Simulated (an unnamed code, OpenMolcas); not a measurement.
# C3H4F2 (SMILES C/C(F)=C/F): methods side by side

C3H4F2 has 9 atoms, charge 0, and is taken as a singlet. SMILES: `C/C(F)=C/F`. The coordinates come from a PBE0-D4/def2-TZVP relaxation.

```xyz
9

C     0.7660   -0.5385    0.6788
C     0.1188    0.3020   -0.3500
F     0.9737    0.9621   -1.1421
C    -1.1849    0.4404   -0.5331
F    -1.6906    1.2215   -1.4882
H     1.4057   -1.2916    0.2107
H     1.3926    0.0729    1.3338
H     0.0167   -1.0458    1.2864
H    -1.9240   -0.0654    0.0727
```

Each level gives the energy change with the C1–C2 bond stretched from 1.478 to 2.660 Å (eV). The values are calculated.

| level | kind | program | value (eV) | CPU time (all runs) |
| --- | --- | --- | --- | --- |
| M06-L/def2-SVP (restricted) | meta-GGA | OpenMolcas | 4.51 | – |
| B3LYP/def2-SVP (restricted) | global hybrid | unnamed code | 4.43 | 6.4 s |
| BHLYP/def2-SVP (restricted) | global hybrid | unnamed code | 5.02 | 7 s |
| M06-2X/def2-SVP (restricted) | hybrid meta-GGA | OpenMolcas | 4.85 | – |
| PBE0/def2-SVP (restricted) | global hybrid | OpenMolcas | 4.75 | – |
| r2SCAN0/def2-SVP (restricted) | hybrid meta-GGA | unnamed code | 4.89 | 11 s |
| wB97X/def2-SVP (restricted) | range-separated hybrid | unnamed code | 4.94 | 22 s |
| CCSD/def2-SVP (restricted) | coupled cluster or CI | unnamed code | 4.52 | 26 s |

The first shape isn't each level's own minimum. The values span 4.43 to 5.02 eV. Times are those of the runs behind each value, whatever else they computed, on shared processors of several kinds: orders of magnitude only.

Hardware for the timed runs behind this: one thread of AMD EPYC 9R45 (Zen 5). The hosts were shared, and the unnamed code was a development build.
